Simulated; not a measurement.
The input, for the program:

```yaml
crystal:
  periodic: [false, false, false]
  atoms:
    - {symbol: Ge, position_ang: [0.000000, 0.000000, 0.000000]}
    - {symbol: O, position_ang: [0.000000, 0.000000, 2.423400]}
basis:
  gaussian: {orbitals: cc-pVTZ, point_charges: [{charge: 1.00, position_ang: [3.101, -0.708, 0.880]}]}
total_charge: 1
magnetization: {spin_polarized: true, initial_magnetization: 5}
hamiltonian: {pseudopotentials: {relativity: scalar}}
correlation: {method: ccsd, electrons: outside_noble_gas}
scf: {lower_state_search: light}
```

```sh
$ dft run in.yaml --threads 1 --pin off --events-out ev --progress --plain --max-ram 2393MiB
```

The program prints:

```
470 factors; integrals over basis functions are off by at most 8.8e-4 eV
mean field evaluation 1: about -58960.8016 eV, gradient 8.7e0 eV
mean field evaluation 2: about -58960.8146 eV, gradient 8.7e0 eV
mean field evaluation 4: about -58961.4729 eV, gradient 1.7e0 eV
mean field evaluation 8: about -58961.6994 eV, gradient 6.2e-1 eV
mean field evaluation 16: about -58961.7333 eV, gradient 2.5e-6 eV
mean field evaluation 32: about -58960.9240 eV, gradient 5.6e0 eV
mean field evaluation 64: about -58961.0710 eV, gradient 1.3e0 eV
mean field evaluation 96: about -58953.0196 eV, gradient 8.0e-1 eV
mean field evaluation 128: about -58960.9355 eV, gradient 4.6e-4 eV
mean field evaluation 160: about -58960.5103 eV, gradient 4.9e-2 eV
...
cycle   5  -5.12752992 eV  change   -1.3e-3 eV  update   1.2e-3
cycle   6  -5.12763348 eV  change   -1.0e-4 eV  update   5.1e-4
cycle   7  -5.12773481 eV  change   -1.0e-4 eV  update   2.1e-4
cycle   8  -5.12771105 eV  change    2.4e-5 eV  update   1.1e-4
cycle   9  -5.12765486 eV  change    5.6e-5 eV  update   8.0e-5
cycle  10  -5.12764277 eV  change    1.2e-5 eV  update   5.7e-5
cycle  11  -5.12763727 eV  change    5.5e-6 eV  update   2.9e-5
cycle  12  -5.12764413 eV  change   -6.9e-6 eV  update   1.4e-5
cycle  13  -5.12765172 eV  change   -7.6e-6 eV  update   8.7e-6
cycle  14  -5.12765520 eV  change   -3.5e-6 eV  update   5.9e-6
Total energy: -58966.86091581 eV, -2166.9921694820 hartree
Relativity: scalar
```

Ran on 1 thread of Arm Neoverse V2, shared host: 10 s wall, 0.19 GiB peak host memory.
